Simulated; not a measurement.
in.yaml

```yaml
crystal:
  periodic: [false, false, false]
  atoms:
    - {symbol: Br, position_ang: [0.000000, 0.000000, 0.000000]}
    - {symbol: Be, position_ang: [0.000000, 0.000000, 7.744000]}
basis:
  gaussian: {orbitals: cc-pVDZ}
total_charge: 1
magnetization: {spin_polarized: true, initial_magnetization: 3}
hamiltonian: {xc: hf}
output: {orbitals: {seedname: orbitals}}
```

```sh
$ dft run in.yaml --threads 1 --pin off --events-out ev --progress --plain --max-ram 2393MiB
```

(1) One thing in this input was set wrong on purpose, beside settings that are merely unusual. What is the gravest fault, and what does the program do?

## Answers

(1) Multiplicity of wrong parity. How the run ends: refused.
```
Error: a molecule whose nuclei and cores have a total charge of 39 cannot have a net charge of 1 together with 3 unpaired electrons
```

Run time: the run behind this (2 atoms in its input) lasted 0.07 s of wall time on one thread of AMD EPYC. The host was shared with other jobs. The program was a development build.
